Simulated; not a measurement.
Program: an electronic-structure code.

The input (input.yaml):

```yaml
crystal:
  periodic: [false, false, false]
  atoms:
    - { symbol: C, position_ang: [-0.669886, 0.761553, -0.592047] }
    - { symbol: B, position_ang: [0.457892, -0.282192, -0.25163] }
    - { symbol: "N", position_ang: [0.594966, -0.847752, 1.014919] }
    - { symbol: H, position_ang: [-1.295414, 0.389242, -1.421391] }
    - { symbol: H, position_ang: [-0.221063, 1.700601, -0.958358] }
    - { symbol: H, position_ang: [-1.332716, 1.006457, 0.253396] }
    - { symbol: H, position_ang: [1.254697, -0.633607, -1.09983] }
    - { symbol: H, position_ang: [1.31232, -1.522033, 1.245529] }
    - { symbol: H, position_ang: [-0.012295, -0.618568, 1.792211] }
basis:
  gaussian: { orbitals: def2-SVP }
hamiltonian:
  xc: pbe0
md:
  timestep: 0.5
  n_steps: 25
  ensemble: langevin
  temperature: 300.0
  initial_velocities: maxwell_boltzmann
  seed: 112025
  nose_hoover: { tau: 3.0, chain_length: 1 }
```

Launched with:

```bash
$ dft run input.yaml --threads 1 --pin off --max-ram 2048MiB --backend cpu --events-out ev --progress --plain --runs-dir out
```

Q: Does this input run?

A: The input was rejected before any iteration.

```
Error: YAML parse error: error: line 20 column 13: unknown variant `langevin`, expected one of nve, nve_milne, nvt_langevin, nvt_nose_hoover, npt_langevin
  --> <input>:20:13
   |
18 |   timestep: 0.5
19 |   n_steps: 25
20 |   ensemble: langevin
   |             ^ unknown variant `langevin`, expected one of nve, nve_milne, nvt_langevin, nvt_nose_hoover, npt_langevin
21 |   temperature: 300.0
22 |   initial_velocities: maxwell_boltzmann
```

Cost: the PBE0/def2-SVP dynamics run behind this (9 atoms in its input) lasted 0.03 s of wall time on one thread of Arm Neoverse V1. The host was shared, and the program was a development build.
